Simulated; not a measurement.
# Nudged elastic band run: C2H5NOS

Input file:

```yaml
crystal:
  periodic: [false, false, false]
  atoms:
    - { symbol: "N", position_ang: [-1.27979, 0.006856, 0.350731] }
    - { symbol: C, position_ang: [0.068325, -0.356049, -0.012029] }
    - { symbol: S, position_ang: [1.16743, -0.467183, 1.482954] }
    - { symbol: C, position_ang: [0.77439, 0.602849, -0.971049] }
    - { symbol: O, position_ang: [0.251215, 1.613271, -1.380965] }
    - { symbol: H, position_ang: [-1.286152, 0.975539, 0.669333] }
    - { symbol: H, position_ang: [-1.865097, -0.018107, -0.484904] }
    - { symbol: H, position_ang: [0.061609, -1.346922, -0.485307] }
    - { symbol: H, position_ang: [0.389172, -1.372156, 2.110678] }
    - { symbol: H, position_ang: [1.801999, 0.310803, -1.276441] }
basis:
  gaussian: { orbitals: "6-31G*" }
hamiltonian:
  xc: b3lyp
  dispersion: d4
neb:
  order_check: false
  images: 5
  f_tol: 0.05
  max_iterations: 57
  final_atoms:
    - { symbol: "N", position_ang: [-1.26015857, -0.10289982, 0.24974596] }
    - { symbol: C, position_ang: [0.15692144, -0.36783801, 0.02176482] }
    - { symbol: S, position_ang: [1.114118, -0.28917506, 1.58899744] }
    - { symbol: C, position_ang: [0.76843077, 0.62895436, -0.95783025] }
    - { symbol: O, position_ang: [1.70362944, 1.35875037, -0.7313576] }
    - { symbol: H, position_ang: [-1.39488009, 0.85184184, 0.5779615] }
    - { symbol: H, position_ang: [-1.79995958, -0.22931016, -0.60592564] }
    - { symbol: H, position_ang: [0.23921699, -1.37047773, -0.4171968] }
    - { symbol: H, position_ang: [0.33422944, -1.20203877, 2.2056232] }
    - { symbol: H, position_ang: [0.22155316, 0.67109396, -1.92878162] }
  initial_path:
    images:
      - { positions_ang: [[-1.27979, 0.006856, 0.350731], [0.068325, -0.356049, -0.012029], [1.16743, -0.467183, 1.482954], [0.77439, 0.602849, -0.971049], [0.251215, 1.613271, -1.380965], [-1.286152, 0.975539, 0.669333], [-1.865097, -0.018107, -0.484904], [0.061609, -1.346922, -0.485307], [0.389172, -1.372156, 2.110678], [1.801999, 0.310803, -1.276441]] }
      - { positions_ang: [[-1.25960123, -0.04980563, 0.3291045], [0.08865365, -0.38075203, -0.0111875], [1.12220878, -0.42579736, 1.4944032], [0.77908931, 0.59661307, -0.98326632], [0.37231261, 1.6828574, -1.19660939], [-1.29101319, 0.92394893, 0.67686199], [-1.81392491, -0.00601196, -0.53226497], [0.127547, -1.36814684, -0.47028775], [0.34018995, -1.29151618, 2.15952894], [1.61763903, 0.26751161, -1.46328171]] }
      - { positions_ang: [[-1.23941245, -0.10646725, 0.307478], [0.10898231, -0.40545507, -0.01034601], [1.07698757, -0.38441172, 1.50585241], [0.78378862, 0.59037714, -0.99548363], [0.49341022, 1.75244379, -1.01225377], [-1.29587439, 0.87235886, 0.68439098], [-1.76275282, 0.00608308, -0.57962594], [0.19348501, -1.38937168, -0.45526851], [0.29120789, -1.21087636, 2.20837989], [1.43327906, 0.22422022, -1.65012241]] }
      - { positions_ang: [[-1.21922368, -0.16312888, 0.2858515], [0.12931096, -0.4301581, -0.00950451], [1.03176635, -0.34302608, 1.51730161], [0.78848792, 0.58414121, -1.00770095], [0.61450783, 1.82203019, -0.82789816], [-1.30073558, 0.82076879, 0.69191997], [-1.71158074, 0.01817811, -0.62698691], [0.25942301, -1.41059653, -0.44024926], [0.24222584, -1.13023654, 2.25723083], [1.24891908, 0.18092883, -1.83696312]] }
      - { positions_ang: [[-1.23286864, -0.14305252, 0.27381632], [0.13851445, -0.40938474, 0.0009186], [1.0592169, -0.32507574, 1.54120022], [0.78180221, 0.59907893, -0.99107738], [0.97754837, 1.66760358, -0.79571797], [-1.33211708, 0.83112647, 0.65393381], [-1.74104035, -0.06431798, -0.61996649], [0.25268767, -1.39722359, -0.43256511], [0.27289371, -1.15417062, 2.24002829], [0.90646377, 0.34431721, -1.86756928]] }
      - { positions_ang: [[-1.24651361, -0.12297617, 0.26178114], [0.14771794, -0.38861137, 0.01134171], [1.08666745, -0.3071254, 1.56509883], [0.77511649, 0.61401664, -0.97445382], [1.3405889, 1.51317698, -0.76353779], [-1.36349859, 0.84148416, 0.61594765], [-1.77049997, -0.14681407, -0.61294606], [0.24595233, -1.38385066, -0.42488096], [0.30356158, -1.17810469, 2.22282574], [0.56400847, 0.50770559, -1.89817545]] }
      - { positions_ang: [[-1.26015857, -0.10289982, 0.24974596], [0.15692144, -0.36783801, 0.02176482], [1.114118, -0.28917506, 1.58899744], [0.76843077, 0.62895436, -0.95783025], [1.70362944, 1.35875037, -0.7313576], [-1.39488009, 0.85184184, 0.5779615], [-1.79995958, -0.22931016, -0.60592564], [0.23921699, -1.37047773, -0.4171968], [0.33422944, -1.20203877, 2.2056232], [0.22155316, 0.67109396, -1.92878162]] }
```

Command:

```bash
$ dft run input.yaml --threads 1 --pin off --max-ram 2048MiB --backend cpu --events-out ev --progress --plain --runs-dir out
```

Output, in part (warnings, iteration lines, the closing report on the highest movable image, with atoms numbered from 0):

```
NEB end point (image 0): max|allowed force component| = 1.003e-2 eV/Å (the criterion of neb.relax_end_points is 1.000e-2)
NEB end point (image 6): max|allowed force component| = 1.064e-2 eV/Å (the criterion of neb.relax_end_points is 1.000e-2)
NEB iter   1: max|band force component| = 1.523e1 eV/Å  barrier→ = 1.8630 eV  barrier← = 1.7864 eV  Δτ_max = 0.1993 Å  (191 SCF iters)
NEB iter   2: max|band force component| = 1.928e0 eV/Å  barrier→ = 0.2563 eV  barrier← = 0.1797 eV  Δτ_max = 0.1537 Å  (162 SCF iters)
NEB iter   3: max|band force component| = 1.837e0 eV/Å  barrier→ = 0.2648 eV  barrier← = 0.1882 eV  Δτ_max = 0.1195 Å  (155 SCF iters)
NEB iter   4: max|band force component| = 1.491e0 eV/Å  barrier→ = 0.1703 eV  barrier← = 0.0937 eV  Δτ_max = 0.0578 Å  (155 SCF iters)
NEB iter   5: max|band force component| = 4.556e-1 eV/Å  barrier→ = 0.1308 eV  barrier← = 0.0542 eV  CI = image 4  Δτ_max = 0.0500 Å  (156 SCF iters)
NEB iter   6: max|band force component| = 1.576e-1 eV/Å  barrier→ = 0.1313 eV  barrier← = 0.0547 eV  CI = image 4  Δτ_max = 0.0483 Å  (158 SCF iters)
NEB iter   7: max|band force component| = 7.841e-2 eV/Å  barrier→ = 0.1331 eV  barrier← = 0.0565 eV  CI = image 4  Δτ_max = 0.0393 Å  (155 SCF iters)
NEB iter   8: max|band force component| = 5.785e-2 eV/Å  barrier→ = 0.1341 eV  barrier← = 0.0575 eV  CI = image 4  Δτ_max = 0.0302 Å  (156 SCF iters)
NEB iter   9: max|band force component| = 4.471e-2 eV/Å  barrier→ = 0.1343 eV  barrier← = 0.0577 eV  CI = image 4  Δτ_max = 0.0000 Å  (300 SCF iters)
Total energy: -16527.18003295 eV, -607.3626636859 hartree
Atom 0 at    -1.284476    -0.050150     0.254813 Å, force     0.003265    -0.001468    -0.003203 eV/Å
Atom 1 at     0.122016    -0.364510     0.028430 Å, force    -0.013196     0.005840    -0.014941 eV/Å
Atom 2 at     1.076523    -0.277006     1.604352 Å, force     0.003148     0.004960    -0.001273 eV/Å
Atom 3 at     0.776992     0.612367    -0.954135 Å, force     0.003952    -0.020675     0.044820 eV/Å
Atom 4 at     1.028826     1.762845    -0.677209 Å, force     0.001225    -0.005673    -0.022003 eV/Å
Atom 5 at    -1.369271     0.927839     0.529497 Å, force    -0.000828     0.001378     0.001880 eV/Å
Atom 6 at    -1.824270    -0.184711    -0.600919 Å, force     0.000488    -0.000877     0.001134 eV/Å
Atom 7 at     0.183984    -1.378670    -0.377307 Å, force     0.003723     0.000099     0.000421 eV/Å
Atom 8 at     0.426028    -1.312809     2.175024 Å, force     0.000025    -0.001199    -0.000618 eV/Å
Atom 9 at     0.946748     0.213707    -1.979545 Å, force    -0.001803     0.017615    -0.006216 eV/Å
Dipole moment:    -0.361229    -0.429223    -0.376912 e Å
```

The forces met the threshold. A vibrational analysis at the climbing image gives one clearly imaginary mode, 137i cm⁻¹: a first-order saddle point.

Final band (atoms are numbered from 1 in the order of the input):

```json
{"image": "0", "path coordinate (Å)": "0.00", "energy (kJ/mol)": "0.0", "dihedral S3–C2–C4–H10 (°)": "58"}
{"image": "1", "path coordinate (Å)": "0.43", "energy (kJ/mol)": "1.3", "dihedral S3–C2–C4–H10 (°)": "75"}
{"image": "2", "path coordinate (Å)": "0.86", "energy (kJ/mol)": "5.6", "dihedral S3–C2–C4–H10 (°)": "94"}
{"image": "3", "path coordinate (Å)": "1.28", "energy (kJ/mol)": "10.8", "dihedral S3–C2–C4–H10 (°)": "114"}
{"image": "4", "path coordinate (Å)": "1.71", "energy (kJ/mol)": "13.0", "dihedral S3–C2–C4–H10 (°)": "134"}
{"image": "5", "path coordinate (Å)": "2.30", "energy (kJ/mol)": "9.7", "dihedral S3–C2–C4–H10 (°)": "160"}
{"image": "6", "path coordinate (Å)": "2.89", "energy (kJ/mol)": "7.4", "dihedral S3–C2–C4–H10 (°)": "-178"}
```

Time of the run: 3.8 min on 1 thread of Arm Neoverse V1, on a shared host, peak memory 0.18 GiB.
